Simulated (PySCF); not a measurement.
**1,1-difluoro-2-methylpropane (C₄H₈F₂): core binding energies at several levels of theory**

Aim: compute the core binding energies of 1,1-difluoro-2-methylpropane (C₄H₈F₂) (`CC(C)C(F)F`) at several levels, and see how far they spread and what each costs.

Computed with PySCF 2.14.0, with density-fitted response routines of our own, on a single molecule in the gas phase. Atoms are numbered from 0 throughout.

## 1. The starting structure

14 atoms, charge 0, multiplicity 1; geometry from: GFN2-xTB. The atoms were then displaced at random by about 0.01 Å, so the start is not that level's minimum.

Bonds of the start (Å): C0–C1 1.56, C1–C2 1.53, C1–C3 1.52, C3–F4 1.35, C3–F5 1.34, C0–H6 1.06, C0–H7 1.11, C0–H8 1.11, C1–H9 1.08, C2–H10 1.07, C2–H11 1.09, C2–H12 1.09, C3–H13 1.14.

## 2. Optimising the geometry at PBE0-D3(BJ)/def2-SVP

The job: settings as JSON, then the geometry in Å.

```
{"job": {"xc": "PBE0", "basis": "def2-SVP", "d3": "d3bj", "grid": 1, "shake": 0.01, "kind": "geom"}, "charge": 0, "multiplicity": 1}
C      1.423320    -0.322620     0.219660
C      0.008400    -0.159830    -0.406140
C     -1.032180    -1.030320     0.304990
C     -0.402630     1.305910    -0.359040
F     -0.407780     1.785400     0.898170
F      0.388010     2.100440    -1.085430
H      1.752340    -1.328130     0.137600
H      2.129200     0.350680    -0.303650
H      1.373650    -0.010610     1.285020
H      0.054770    -0.432580    -1.453250
H     -1.998530    -0.949570    -0.147130
H     -0.694160    -2.067430     0.290920
H     -1.127640    -0.712520     1.344070
H     -1.473930     1.456110    -0.733540
```

Started as:

```bash
$ OMP_NUM_THREADS=1 python probes_run.py task.json out
```

One launch serves the whole session: the jobs run in the order shown.

Log:

```text
step   0  E = -356.29367329  max force = 0.041211
step   1  E = -356.29662901  max force = 0.014929
step   2  E = -356.29839426  max force = 0.003870
step   3  E = -356.29859507  max force = 0.001096
step   4  E = -356.29861547  max force = 0.000404
step   5  E = -356.29863913  max force = 0.000780
step   6  E = -356.29865741  max force = 0.000824
step   7  E = -356.29866708  max force = 0.000878
step   8  E = -356.29866720  max force = 0.000424
optimisation converged
```

Run time: 45 s. Hardware: 1 thread of Arm Neoverse V2, shared host; peak memory 0.5 GiB.

Step by step:

| step | energy from step 0 (eV) | largest force component (eV/Å) |
| --- | --- | --- |
| 0 | 0.0000 | 2.1192 |
| 1 | -0.0804 | 0.7677 |
| 2 | -0.1285 | 0.1990 |
| 3 | -0.1339 | 0.0564 |
| 4 | -0.1345 | 0.0208 |
| 5 | -0.1351 | 0.0401 |
| 6 | -0.1356 | 0.0424 |
| 7 | -0.1359 | 0.0451 |
| 8 | -0.1359 | 0.0218 |

Distances of close pairs at the start and the end, largest changes first:

| bond | before (Å) | after (Å) | change (Å) |
| --- | --- | --- | --- |
| C3–H13 | 1.145 | 1.106 | -0.039 |
| C0–H6 | 1.061 | 1.100 | +0.039 |
| C0–C1 | 1.556 | 1.523 | -0.032 |
| C2–H10 | 1.070 | 1.101 | +0.032 |
| C1–H9 | 1.083 | 1.104 | +0.021 |
| C3–F5 | 1.336 | 1.354 | +0.018 |
| C3–F4 | 1.346 | 1.357 | +0.011 |
| C0–H8 | 1.111 | 1.100 | -0.011 |

The next job starts from the end point, and lists it.

| at the end point | value |
| --- | --- |
| point group (found at 0.08 Å tolerance) | C1 |
| rotational constants (GHz, main isotopes) | 4.702, 2.830, 2.378 |
| dipole moment (D) | 2.00 |

## 3. Core holes by ΔSCF: SCAN, X2C

The job: settings as JSON, then the geometry in Å.

```
{"job": {"kind": "xps"}, "charge": 0, "multiplicity": 1}
C      1.436941     0.116024     0.180245
C      0.045696    -0.153154    -0.378890
C     -0.690111    -1.246244     0.385792
C     -0.782143     1.115601    -0.401220
F     -0.940416     1.602855     0.855379
F     -0.167697     2.076523    -1.130083
H      2.051945    -0.794725     0.140382
H      1.947758     0.903508    -0.391348
H      1.375756     0.442447     1.229429
H      0.137218    -0.457253    -1.436719
H     -1.669446    -1.473421    -0.064193
H     -0.102710    -2.175867     0.395472
H     -0.859516    -0.940986     1.429651
H     -1.789258     0.956247    -0.828615
```

Method: delta-SCF UKS SCAN, pcX-2 on the ionised atom, pcseg-1 elsewhere, spin-free X2C.

Log:

```text
ground state, core basis on atom 0 (C), 155 functions
  cycle   1  E = -356.89339817  |g| = 6.92e-01
  cycle   2  E = -356.77985469  |g| = 1.05e+00
  cycle   3  E = -356.98699948  |g| = 9.67e-02
  cycle   4  E = -356.98855633  |g| = 4.36e-02
  cycle   5  E = -356.98897586  |g| = 8.19e-03
  cycle   6  E = -356.98899074  |g| = 2.84e-03
  cycle   7  E = -356.98899266  |g| = 9.25e-04
  cycle   8  E = -356.98899356  |g| = 4.24e-04
  E(ground) = -356.98978990 Eh
hole in C 1s of atom 0
  cycle   1  E = -345.74848286  |g| = 1.50e+00
  cycle   2  E = -345.20720681  |g| = 1.73e+00
  cycle   3  E = -346.26825088  |g| = 3.06e-01
  cycle   4  E = -346.30249975  |g| = 7.28e-02
  cycle   5  E = -346.30410077  |g| = 3.41e-02
  cycle   6  E = -346.30450865  |g| = 1.08e-02
  cycle   7  E = -346.30454120  |g| = 6.49e-03
  cycle   8  E = -346.30455863  |g| = 1.39e-03
  cycle   9  E = -346.30456089  |g| = 7.67e-04
  cycle  10  E = -346.30456088  |g| = 5.09e-04
  cycle  11  E = -346.30456045  |g| = 1.57e-04
  E(ion) = -346.30462990 Eh   <S^2> = 0.7672   hole on atom = 1.000   binding energy = 290.758 eV
ground state, core basis on atom 1 (C), 155 functions
  cycle   1  E = -356.99076824  |g| = 5.95e-02
  cycle   2  E = -356.99072535  |g| = 2.52e-02
  cycle   3  E = -356.99078182  |g| = 1.99e-02
  cycle   4  E = -356.99087680  |g| = 2.49e-03
  cycle   5  E = -356.99087678  |g| = 5.71e-04
  cycle   6  E = -356.99087782  |g| = 8.22e-05
  E(ground) = -356.99193398 Eh
hole in C 1s of atom 1
  cycle   1  E = -345.72427687  |g| = 1.52e+00
  cycle   2  E = -344.85881961  |g| = 1.99e+00
  cycle   3  E = -346.22753771  |g| = 4.05e-01
  cycle   4  E = -346.26926499  |g| = 2.50e-01
  cycle   5  E = -346.28784521  |g| = 5.61e-02
  cycle   6  E = -346.28888003  |g| = 9.84e-03
  cycle   7  E = -346.28892359  |g| = 5.25e-03
  cycle   8  E = -346.28894176  |g| = 1.56e-03
  cycle   9  E = -346.28894372  |g| = 9.28e-04
  cycle  10  E = -346.28894431  |g| = 5.96e-04
  cycle  11  E = -346.28894399  |g| = 1.76e-04
  E(ion) = -346.28998692 Eh   <S^2> = 0.7692   hole on atom = 1.000   binding energy = 291.215 eV
ground state, core basis on atom 3 (C), 155 functions
  cycle   1  E = -356.99692156  |g| = 5.95e-02
  cycle   2  E = -356.99688592  |g| = 2.53e-02
  cycle   3  E = -356.99687551  |g| = 2.71e-02
  cycle   4  E = -356.99700762  |g| = 3.31e-03
  cycle   5  E = -356.99700956  |g| = 6.37e-04
  cycle   6  E = -356.99700877  |g| = 4.95e-05
  E(ground) = -356.99766652 Eh
hole in C 1s of atom 3
  cycle   1  E = -345.59758743  |g| = 1.50e+00
  cycle   2  E = -342.90580800  |g| = 2.77e+00
  cycle   3  E = -346.02496492  |g| = 4.91e-01
  cycle   4  E = -346.08350817  |g| = 3.72e-01
  cycle   5  E = -346.13545153  |g| = 1.11e-01
  cycle   6  E = -346.13896690  |g| = 3.93e-02
  cycle   7  E = -346.13957110  |g| = 1.22e-02
  cycle   8  E = -346.13961064  |g| = 8.24e-03
  cycle   9  E = -346.13963664  |g| = 1.77e-03
  cycle  10  E = -346.13963962  |g| = 8.60e-04
  cycle  11  E = -346.13964020  |g| = 3.72e-04
  E(ion) = -346.14224334 Eh   <S^2> = 0.7717   hole on atom = 1.000   binding energy = 295.391 eV
ground state, core basis on atom 4 (F), 155 functions
  cycle   1  E = -357.03330624  |g| = 1.17e-01
  cycle   2  E = -357.03301912  |g| = 5.83e-02
  cycle   3  E = -357.03294353  |g| = 6.33e-02
  cycle   4  E = -357.03347971  |g| = 4.79e-03
  cycle   5  E = -357.03348518  |g| = 6.63e-04
  cycle   6  E = -357.03348506  |g| = 2.85e-04
  E(ground) = -357.03673675 Eh
hole in F 1s of atom 4
  cycle   1  E = -330.67211946  |g| = 2.58e+00
  cycle   2  E = -330.46861141  |g| = 2.22e+00
  cycle   3  E = -331.46387816  |g| = 5.30e-01
  cycle   4  E = -331.49589926  |g| = 4.35e-01
  cycle   5  E = -331.55784676  |g| = 5.64e-02
  cycle   6  E = -331.55870568  |g| = 2.86e-02
  cycle   7  E = -331.55909680  |g| = 4.26e-03
  cycle   8  E = -331.55910464  |g| = 1.42e-03
  cycle   9  E = -331.55910592  |g| = 4.67e-04
  E(ion) = -331.56890205 Eh   <S^2> = 0.7570   hole on atom = 1.000   binding energy = 693.015 eV
```

Run time: 31 s. Hardware: 1 thread of Arm Neoverse V2, shared host; peak memory 0.58 GiB.

The holes in one table. −ε is the ground-state orbital energy:

| hole | stands for | environment | ΔSCF (eV) | −ε (eV) | ⟨S²⟩ |
| --- | --- | --- | --- | --- | --- |
| C1s on C0 | C0, C2 | methyl carbon | 290.76 | 273.5 | 0.767 |
| C1s on C1 | C1 | sp3 CH | 291.21 | 274.2 | 0.769 |
| C1s on C3 | C3 | sp3 CH bonded to 2 F | 295.39 | 277.8 | 0.772 |
| F1s on F4 | F4, F5 | fluorine of a CF2 group | 693.02 | 666.9 | 0.757 |

Each hole run stands for the others of its class of like atoms.

## 4. Core-electron binding energies: B3LYP, X2C

Settings changed since step 3:

```diff
@@ -1,2 +1,2 @@
-{"job": {"kind": "xps"}, "charge": 0, "multiplicity": 1}
+{"job": {"kind": "xps", "xc": "B3LYP"}, "charge": 0, "multiplicity": 1}
 C      1.436941     0.116024     0.180245
```

With the program's defaults for keys left out, this is: delta-SCF UKS B3LYP, pcX-2 on the ionised atom, pcseg-1 elsewhere, spin-free X2C.

Log:

```text
ground state, core basis on atom 0 (C), 155 functions
  cycle   1  E = -357.02954942  |g| = 6.80e-01
  cycle   2  E = -356.94758444  |g| = 9.82e-01
  cycle   3  E = -357.11769459  |g| = 6.67e-02
  cycle   4  E = -357.11835995  |g| = 3.46e-02
  cycle   5  E = -357.11862974  |g| = 4.49e-03
  cycle   6  E = -357.11863360  |g| = 1.19e-03
  cycle   7  E = -357.11863387  |g| = 2.81e-04
  E(ground) = -357.11824416 Eh
hole in C 1s of atom 0
  cycle   1  E = -345.88147568  |g| = 1.51e+00
  cycle   2  E = -345.46230344  |g| = 1.66e+00
  cycle   3  E = -346.40479707  |g| = 2.48e-01
  cycle   4  E = -346.42850218  |g| = 4.59e-02
  cycle   5  E = -346.42933449  |g| = 1.71e-02
  cycle   6  E = -346.42947472  |g| = 3.13e-03
  cycle   7  E = -346.42948038  |g| = 1.75e-03
  cycle   8  E = -346.42948296  |g| = 8.78e-04
  cycle   9  E = -346.42948289  |g| = 3.68e-04
  E(ion) = -346.42911431 Eh   <S^2> = 0.7596   hole on atom = 1.000   binding energy = 290.866 eV
ground state, core basis on atom 1 (C), 155 functions
  cycle   1  E = -357.11982721  |g| = 4.26e-02
  cycle   2  E = -357.11980472  |g| = 1.80e-02
  cycle   3  E = -357.11982806  |g| = 1.50e-02
  cycle   4  E = -357.11987692  |g| = 1.85e-03
  cycle   5  E = -357.11987823  |g| = 1.96e-04
  E(ground) = -357.11938128 Eh
hole in C 1s of atom 1
  cycle   1  E = -345.85822226  |g| = 1.52e+00
  cycle   2  E = -345.19624504  |g| = 1.87e+00
  cycle   3  E = -346.37641595  |g| = 3.18e-01
  cycle   4  E = -346.40628754  |g| = 1.65e-01
  cycle   5  E = -346.41440652  |g| = 3.40e-02
  cycle   6  E = -346.41482383  |g| = 6.22e-03
  cycle   7  E = -346.41484411  |g| = 1.81e-03
  cycle   8  E = -346.41484645  |g| = 6.92e-04
  cycle   9  E = -346.41484699  |g| = 2.74e-04
  E(ion) = -346.41443247 Eh   <S^2> = 0.7599   hole on atom = 1.000   binding energy = 291.296 eV
ground state, core basis on atom 3 (C), 155 functions
  cycle   1  E = -357.12582520  |g| = 4.98e-02
  cycle   2  E = -357.12571898  |g| = 3.90e-02
  cycle   3  E = -357.12595034  |g| = 1.61e-02
  cycle   4  E = -357.12599265  |g| = 3.50e-03
  cycle   5  E = -357.12599480  |g| = 3.56e-04
  E(ground) = -357.12565642 Eh
hole in C 1s of atom 3
  cycle   1  E = -345.73001049  |g| = 1.51e+00
  cycle   2  E = -344.62741498  |g| = 2.20e+00
  cycle   3  E = -346.21390261  |g| = 3.76e-01
  cycle   4  E = -346.25537511  |g| = 1.81e-01
  cycle   5  E = -346.26595924  |g| = 3.56e-02
  cycle   6  E = -346.26640411  |g| = 1.05e-02
  cycle   7  E = -346.26645661  |g| = 2.87e-03
  cycle   8  E = -346.26646372  |g| = 1.07e-03
  cycle   9  E = -346.26646507  |g| = 3.69e-04
  E(ion) = -346.26617097 Eh   <S^2> = 0.7614   hole on atom = 1.000   binding energy = 295.502 eV
ground state, core basis on atom 4 (F), 155 functions
  cycle   1  E = -357.16859029  |g| = 8.44e-02
  cycle   2  E = -357.16835168  |g| = 5.49e-02
  cycle   3  E = -357.16857056  |g| = 3.80e-02
  cycle   4  E = -357.16876789  |g| = 1.58e-03
  cycle   5  E = -357.16876869  |g| = 6.94e-04
  cycle   6  E = -357.16876929  |g| = 5.51e-05
  E(ground) = -357.16862278 Eh
hole in F 1s of atom 4
  cycle   1  E = -330.81883670  |g| = 2.60e+00
  cycle   2  E = -330.76971688  |g| = 2.15e+00
  cycle   3  E = -331.66637255  |g| = 3.91e-01
  cycle   4  E = -331.68009420  |g| = 3.13e-01
  cycle   5  E = -331.71199979  |g| = 2.82e-02
  cycle   6  E = -331.71221438  |g| = 1.35e-02
  cycle   7  E = -331.71230012  |g| = 1.84e-03
  cycle   8  E = -331.71230161  |g| = 4.43e-04
  E(ion) = -331.71221693 Eh   <S^2> = 0.7548   hole on atom = 1.000   binding energy = 692.704 eV
```

It took 30 s on 1 thread of Arm Neoverse V2, shared host; peak memory 0.63 GiB.

Binding energies by hole, beside the orbital energy of the ground state; the difference holds orbital relaxation and, for a density functional, its self-interaction error:

| hole | stands for | environment | ΔSCF (eV) | −ε (eV) | ⟨S²⟩ |
| --- | --- | --- | --- | --- | --- |
| C1s on C0 | C0, C2 | methyl carbon | 290.87 | 276.9 | 0.760 |
| C1s on C1 | C1 | sp3 CH | 291.30 | 277.5 | 0.760 |
| C1s on C3 | C3 | sp3 CH bonded to 2 F | 295.50 | 281.2 | 0.761 |
| F1s on F4 | F4, F5 | fluorine of a CF2 group | 692.70 | 672.3 | 0.755 |

Each hole run stands for the others of its class of like atoms.

## 5. X-ray photoelectron lines: PBE0, X2C

Settings changed since step 4:

```diff
@@ -1,2 +1,2 @@
-{"job": {"kind": "xps", "xc": "B3LYP"}, "charge": 0, "multiplicity": 1}
+{"job": {"kind": "xps", "xc": "PBE0"}, "charge": 0, "multiplicity": 1}
 C      1.436941     0.116024     0.180245
```

Level: delta-SCF UKS PBE0, pcX-2 on the ionised atom, pcseg-1 elsewhere, spin-free X2C.

Log:

```text
ground state, core basis on atom 0 (C), 155 functions
  cycle   1  E = -356.65013916  |g| = 6.33e-01
  cycle   2  E = -356.59799254  |g| = 8.57e-01
  cycle   3  E = -356.72654079  |g| = 5.73e-02
  cycle   4  E = -356.72702668  |g| = 2.89e-02
  cycle   5  E = -356.72721506  |g| = 3.81e-03
  cycle   6  E = -356.72721893  |g| = 8.94e-04
  cycle   7  E = -356.72721876  |g| = 2.47e-04
  E(ground) = -356.72675601 Eh
hole in C 1s of atom 0
  cycle   1  E = -345.51181877  |g| = 1.51e+00
  cycle   2  E = -345.21812818  |g| = 1.54e+00
  cycle   3  E = -346.03631037  |g| = 2.37e-01
  cycle   4  E = -346.05819719  |g| = 3.98e-02
  cycle   5  E = -346.05885359  |g| = 1.42e-02
  cycle   6  E = -346.05895517  |g| = 3.05e-03
  cycle   7  E = -346.05896281  |g| = 1.70e-03
  cycle   8  E = -346.05896540  |g| = 8.91e-04
  cycle   9  E = -346.05896560  |g| = 3.41e-04
  E(ion) = -346.05851188 Eh   <S^2> = 0.7627   hole on atom = 1.000   binding energy = 290.298 eV
ground state, core basis on atom 1 (C), 155 functions
  cycle   1  E = -356.72958017  |g| = 5.89e-02
  cycle   2  E = -356.72957106  |g| = 1.67e-02
  cycle   3  E = -356.72957574  |g| = 1.64e-02
  cycle   4  E = -356.72963539  |g| = 1.72e-03
  cycle   5  E = -356.72963585  |g| = 1.55e-04
  E(ground) = -356.72911925 Eh
hole in C 1s of atom 1
  cycle   1  E = -345.48809924  |g| = 1.52e+00
  cycle   2  E = -344.97602978  |g| = 1.74e+00
  cycle   3  E = -346.00731894  |g| = 3.04e-01
  cycle   4  E = -346.03678454  |g| = 1.40e-01
  cycle   5  E = -346.04264267  |g| = 3.00e-02
  cycle   6  E = -346.04297345  |g| = 5.26e-03
  cycle   7  E = -346.04298888  |g| = 1.90e-03
  cycle   8  E = -346.04299251  |g| = 7.31e-04
  cycle   9  E = -346.04299373  |g| = 2.38e-04
  E(ion) = -346.04255864 Eh   <S^2> = 0.7631   hole on atom = 1.000   binding energy = 290.796 eV
ground state, core basis on atom 3 (C), 155 functions
  cycle   1  E = -356.73548078  |g| = 6.42e-02
  cycle   2  E = -356.73542852  |g| = 3.46e-02
  cycle   3  E = -356.73557664  |g| = 2.13e-02
  cycle   4  E = -356.73565516  |g| = 3.00e-03
  cycle   5  E = -356.73565776  |g| = 3.27e-04
  E(ground) = -356.73527439 Eh
hole in C 1s of atom 3
  cycle   1  E = -345.36239808  |g| = 1.51e+00
  cycle   2  E = -344.55754958  |g| = 2.00e+00
  cycle   3  E = -345.84482200  |g| = 3.85e-01
  cycle   4  E = -345.88748721  |g| = 1.72e-01
  cycle   5  E = -345.89666133  |g| = 2.82e-02
  cycle   6  E = -345.89697073  |g| = 9.23e-03
  cycle   7  E = -345.89701629  |g| = 2.77e-03
  cycle   8  E = -345.89702518  |g| = 1.18e-03
  cycle   9  E = -345.89702624  |g| = 4.71e-04
  E(ion) = -345.89669903 Eh   <S^2> = 0.7655   hole on atom = 1.000   binding energy = 294.933 eV
ground state, core basis on atom 4 (F), 155 functions
  cycle   1  E = -356.77777095  |g| = 1.11e-01
  cycle   2  E = -356.77759424  |g| = 5.02e-02
  cycle   3  E = -356.77764673  |g| = 4.69e-02
  cycle   4  E = -356.77795440  |g| = 1.36e-03
  cycle   5  E = -356.77795281  |g| = 6.08e-04
  cycle   6  E = -356.77795367  |g| = 6.40e-05
  E(ground) = -356.77776891 Eh
hole in F 1s of atom 4
  cycle   1  E = -330.44661397  |g| = 2.60e+00
  cycle   2  E = -330.50313463  |g| = 2.04e+00
  cycle   3  E = -331.30715995  |g| = 3.49e-01
  cycle   4  E = -331.32051620  |g| = 2.62e-01
  cycle   5  E = -331.34306932  |g| = 2.33e-02
  cycle   6  E = -331.34322316  |g| = 1.03e-02
  cycle   7  E = -331.34327420  |g| = 1.60e-03
  cycle   8  E = -331.34327467  |g| = 4.10e-04
  E(ion) = -331.34316152 Eh   <S^2> = 0.7554   hole on atom = 1.000   binding energy = 692.111 eV
```

Run time: 29 s. Hardware: 1 thread of Arm Neoverse V2, shared host; peak memory 0.62 GiB.

The holes in one table. −ε is the ground-state orbital energy:

| hole | stands for | environment | ΔSCF (eV) | −ε (eV) | ⟨S²⟩ |
| --- | --- | --- | --- | --- | --- |
| C1s on C0 | C0, C2 | methyl carbon | 290.30 | 278.2 | 0.763 |
| C1s on C1 | C1 | sp3 CH | 290.80 | 278.9 | 0.763 |
| C1s on C3 | C3 | sp3 CH bonded to 2 F | 294.93 | 282.5 | 0.766 |
| F1s on F4 | F4, F5 | fluorine of a CF2 group | 692.11 | 674.7 | 0.755 |

Each hole run stands for the others of its class of like atoms.

## 6. Core holes by ΔSCF: PBE, X2C

Settings changed since step 5:

```diff
@@ -1,2 +1,2 @@
-{"job": {"kind": "xps", "xc": "PBE0"}, "charge": 0, "multiplicity": 1}
+{"job": {"kind": "xps", "xc": "PBE"}, "charge": 0, "multiplicity": 1}
 C      1.436941     0.116024     0.180245
```

Method: delta-SCF UKS PBE, pcX-2 on the ionised atom, pcseg-1 elsewhere, spin-free X2C.

Log:

```text
ground state, core basis on atom 0 (C), 155 functions
  cycle   1  E = -356.60305787  |g| = 6.95e-01
  cycle   2  E = -356.42702594  |g| = 1.19e+00
  cycle   3  E = -356.70295474  |g| = 9.31e-02
  cycle   4  E = -356.70432862  |g| = 4.87e-02
  cycle   5  E = -356.70482737  |g| = 7.67e-03
  cycle   6  E = -356.70483925  |g| = 2.91e-03
  cycle   7  E = -356.70484016  |g| = 6.11e-04
  cycle   8  E = -356.70483949  |g| = 2.61e-04
  E(ground) = -356.70428251 Eh
hole in C 1s of atom 0
  cycle   1  E = -345.50210305  |g| = 1.52e+00
  cycle   2  E = -344.65391019  |g| = 1.96e+00
  cycle   3  E = -346.00664942  |g| = 3.26e-01
  cycle   4  E = -346.04643192  |g| = 1.02e-01
  cycle   5  E = -346.05018445  |g| = 4.29e-02
  cycle   6  E = -346.05088267  |g| = 1.03e-02
  cycle   7  E = -346.05092120  |g| = 3.64e-03
  cycle   8  E = -346.05092660  |g| = 9.87e-04
  cycle   9  E = -346.05092728  |g| = 3.50e-04
  E(ion) = -346.05038540 Eh   <S^2> = 0.7603   hole on atom = 1.000   binding energy = 289.907 eV
ground state, core basis on atom 1 (C), 155 functions
  cycle   1  E = -356.70637604  |g| = 7.31e-02
  cycle   2  E = -356.70628420  |g| = 2.63e-02
  cycle   3  E = -356.70618911  |g| = 3.38e-02
  cycle   4  E = -356.70643953  |g| = 3.93e-03
  cycle   5  E = -356.70644299  |g| = 4.58e-04
  E(ground) = -356.70578737 Eh
hole in C 1s of atom 1
  cycle   1  E = -345.47901430  |g| = 1.53e+00
  cycle   2  E = -344.23157388  |g| = 2.25e+00
  cycle   3  E = -345.96371590  |g| = 4.35e-01
  cycle   4  E = -346.00430685  |g| = 3.13e-01
  cycle   5  E = -346.03407831  |g| = 6.12e-02
  cycle   6  E = -346.03549744  |g| = 1.09e-02
  cycle   7  E = -346.03555094  |g| = 2.77e-03
  cycle   8  E = -346.03555383  |g| = 6.89e-04
  cycle   9  E = -346.03555395  |g| = 2.84e-04
  E(ion) = -346.03500745 Eh   <S^2> = 0.7606   hole on atom = 1.000   binding energy = 290.367 eV
ground state, core basis on atom 3 (C), 155 functions
  cycle   1  E = -356.71220356  |g| = 7.90e-02
  cycle   2  E = -356.71182776  |g| = 5.71e-02
  cycle   3  E = -356.71213004  |g| = 4.13e-02
  cycle   4  E = -356.71241813  |g| = 6.58e-03
  cycle   5  E = -356.71242600  |g| = 8.64e-04
  cycle   6  E = -356.71242553  |g| = 1.94e-04
  E(ground) = -356.71193913 Eh
hole in C 1s of atom 3
  cycle   1  E = -345.35964113  |g| = 1.52e+00
  cycle   2  E = -340.56524806  |g| = 3.30e+00
  cycle   3  E = -345.64216076  |g| = 7.58e-01
  cycle   4  E = -345.77629133  |g| = 5.85e-01
  cycle   5  E = -345.89062802  |g| = 1.32e-01
  cycle   6  E = -345.89555477  |g| = 5.76e-02
  cycle   7  E = -345.89697623  |g| = 1.13e-02
  cycle   8  E = -345.89700039  |g| = 8.25e-03
  cycle   9  E = -345.89702409  |g| = 1.08e-03
  cycle  10  E = -345.89702345  |g| = 3.80e-04
  E(ion) = -345.89660389 Eh   <S^2> = 0.7622   hole on atom = 1.000   binding energy = 294.300 eV
ground state, core basis on atom 4 (F), 155 functions
  cycle   1  E = -356.75456359  |g| = 1.39e-01
  cycle   2  E = -356.75382388  |g| = 8.35e-02
  cycle   3  E = -356.75368066  |g| = 8.96e-02
  cycle   4  E = -356.75482850  |g| = 4.26e-03
  cycle   5  E = -356.75483111  |g| = 1.42e-03
  cycle   6  E = -356.75483072  |g| = 1.86e-04
  E(ground) = -356.75461898 Eh
hole in F 1s of atom 4
  cycle   1  E = -330.43059779  |g| = 2.61e+00
  cycle   2  E = -329.92206285  |g| = 2.50e+00
  cycle   3  E = -331.18090073  |g| = 6.44e-01
  cycle   4  E = -331.22004511  |g| = 5.72e-01
  cycle   5  E = -331.32808006  |g| = 8.44e-02
  cycle   6  E = -331.33020713  |g| = 4.29e-02
  cycle   7  E = -331.33101964  |g| = 6.39e-03
  cycle   8  E = -331.33103766  |g| = 1.78e-03
  cycle   9  E = -331.33103923  |g| = 4.07e-04
  E(ion) = -331.33091953 Eh   <S^2> = 0.7544   hole on atom = 1.000   binding energy = 691.814 eV
```

Wall time 17 s (1 thread of Arm Neoverse V2, shared host); peak memory 0.62 GiB.

The holes in one table. −ε is the ground-state orbital energy:

| hole | stands for | environment | ΔSCF (eV) | −ε (eV) | ⟨S²⟩ |
| --- | --- | --- | --- | --- | --- |
| C1s on C0 | C0, C2 | methyl carbon | 289.91 | 269.0 | 0.760 |
| C1s on C1 | C1 | sp3 CH | 290.37 | 269.6 | 0.761 |
| C1s on C3 | C3 | sp3 CH bonded to 2 F | 294.30 | 273.1 | 0.762 |
| F1s on F4 | F4, F5 | fluorine of a CF2 group | 691.81 | 660.7 | 0.754 |

Each hole run stands for the others of its class of like atoms.

[end of part 1 of 2]
